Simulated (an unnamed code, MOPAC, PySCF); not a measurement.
Reaction (SMILES): OO (H2O2) [hydrogen peroxide] + H+ → O[OH2+] (at O, the best of the heteroatom sites tried; carbon was not tried)

Wanted: proton affinity (enthalpy at 298 K), in kcal/mol. Positive where the reaction releases energy. Set-up: non-relativistic; dispersion terms only where a functional's name holds one; valence correlation only; six Cartesian d functions in 6-31G* and its kin unless marked 5d; no spin-orbit coupling. CBS(X,Y): correlation extrapolated as X^-3; Hartree-Fock from the larger set. First-principles rows: single points at B3LYP-D3(BJ) geometries (unnamed code), with unscaled harmonic terms from B3LYP/6-31G* at its own minima. Semi-empirical rows: MOPAC heats of formation at their own minima for 298 K, the proton's as measured.

```csv
species,coefficient,"E at B3LYP/6-31G* (unnamed code), Eh","E at M06-2X/def2-TZVPD (PySCF), Eh","H(298 K) - E, kcal/mol","heat of formation at PM6 (MOPAC), kcal/mol"
OO (H2O2),+1,-151.53311,-151.55321,19.11,-24.01
H+,+1,0.00000,0.00000,1.48,365.69
O[OH2+],-1,-151.80170,-151.81633,27.26,171.88
```

Coupled cluster (unnamed code) is a level with limits of its own, used here on species with T1 under 0.025 (0.045 for open shells) and stable references: CCSD(T)/CBS(cc-pVTZ,cc-pVQZ). Value to compare with, CCSD(T)/CBS(cc-pVTZ,cc-pVQZ) (unnamed code): 159.6 kcal/mol. 1 Eh = 627.5095 kcal/mol.

### Question
Work the quantity out at each level, and compare with CCSD(T)/CBS(cc-pVTZ,cc-pVQZ) (unnamed code).

### Answer

- B3LYP/6-31G*: the sum of coefficient times E is 0.26859 Eh, or 168.54 kcal/mol; the thermal terms add -6.67. Result: 161.9 kcal/mol. Its difference against CCSD(T)/CBS(cc-pVTZ,cc-pVQZ) (unnamed code) is 2.3 kcal/mol.
- M06-2X/def2-TZVPD: the sum of coefficient times E is 0.26312 Eh, or 165.11 kcal/mol; the thermal terms add -6.67. Result: 158.4 kcal/mol. Its difference against CCSD(T)/CBS(cc-pVTZ,cc-pVQZ) (unnamed code) is -1.2 kcal/mol.
- PM6: the sum of coefficient times heat of formation is 169.80 kcal/mol; it needs no thermal term. Its difference against CCSD(T)/CBS(cc-pVTZ,cc-pVQZ) (unnamed code) is 10.2 kcal/mol.
